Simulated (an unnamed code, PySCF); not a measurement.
Stretching the B1–H2 bond in BH3 (SMILES B) (multiplicity 1 held, fragments rigid). Energies count from the point at 1.189 Å.
Geometry at that point (charge 0, multiplicity 1):
```xyz
4

B      0.00000     0.00000     0.00000
H     -0.12726     1.18258    -0.00145
H     -0.96040    -0.70151    -0.01499
H      1.08766    -0.48107     0.01644
```

R- and RO- levels are restricted; in cc, def2 and unpolarised 6-31G sets they are followed outwards from rest. Unrestricted levels (U-) break spin symmetry where that is lower. Active spaces are followed from a long bond inwards. Curves can end on different states.

Frozen-core correlation. Rows in 3-21G carry no dispersion term and start afresh at each structure.

Run with the unnamed code; PySCF for 3-21G rows. Values without a source in brackets are computed.

Energies in kJ/mol.

```csv
R (Å),R-HF/3-21G,R-HF/cc-pVTZ,R-PBE/cc-pVTZ,U-CCSD/cc-pVTZ,U-CCSD(T)/cc-pVTZ,"FIC-MRCISD+Q on CASSCF(2,2)/cc-pVTZ"
0.952,108,103,105,102,103,102
1.070,21,20,23,21,21,21
1.189,0,0,0,0,0,0
1.308,15,15,11,13,13,13
1.427,49,49,40,45,45,45
1.606,117,117,100,108,107,107
1.784,191,192,165,176,174,174
2.081,314,312,266,281,276,274
2.379,426,417,351,363,356,351
2.736,542,522,430,424,419,409
3.211,667,630,501,453,454,445
3.806,781,726,552,459,461,458
```

Doubts at one or more of the structures used: a restricted determinant that unrestricted orbitals would lower (R-HF/3-21G, R-HF/cc-pVTZ, R-PBE/cc-pVTZ); a spin-contaminated determinant (U-CCSD/cc-pVTZ, U-CCSD(T)/cc-pVTZ); T1 above 0.05 (U-CCSD/cc-pVTZ, U-CCSD(T)/cc-pVTZ).
